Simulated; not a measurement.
CH2O, SMILES `C=O` (charge 0, multiplicity 1).

Cartesian coordinates (Å):
SMILES: C=O
```xyz
4

C     -0.0057     0.0009     0.2359
O      1.1735    -0.1820     0.3509
H     -0.7215    -0.8360     0.1172
H     -0.4462     1.0171     0.2418
```
Charge 0, spin multiplicity 1.

Frozen-core energies in cc-pVDZ from the program at a geometry from B3LYP-D3(BJ)/def2-TZVP; the HF reference has <S^2> = 0.00 and the T1 diagnostic is 0.016.

```tsv
level	energy (Ha)	difference from CCSDTQ (mHa)
HF	-113.87663	343.06
MP2	-114.19262	27.08
CCSD	-114.20853	11.17
CCSD(T)	-114.21834	1.36
CCSDT	-114.21881	0.89
CCSDT(Q)	-114.21983	-0.13
CCSDTQ	-114.21970	0.00
```
